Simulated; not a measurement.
Pyrite FeS₂: smallest direct gap on the k points sampled by level of theory

No measured value is used here.

| level (code) | value (eV) |
|---|---|
| LDA | 0.61 |
| BLYP | 0.79 |
| PBE | ___ |
| PBEsol | 0.61 |
| RPBE | 0.68 |
| B3LYP (VWN-RPA form) | 2.66 |
| HSE06 | 2.25 |
| PBE0 | ___ |

Question: Some entries are withheld; supply them.

Answer: 
- PBE, value (eV): 0.66
- PBE0, value (eV): 2.99

Computed values are for a static lattice. The crystal itself was run without spin with LDA, BLYP, PBE, PBEsol, RPBE, B3LYP (VWN-RPA form), HSE06, PBE0. Values are at the measured cell. Cutoffs and k meshes differ between the levels. The program's density-functional and Hartree–Fock values are scalar-relativistic unless marked +SOC, with PAW data made under PBE.
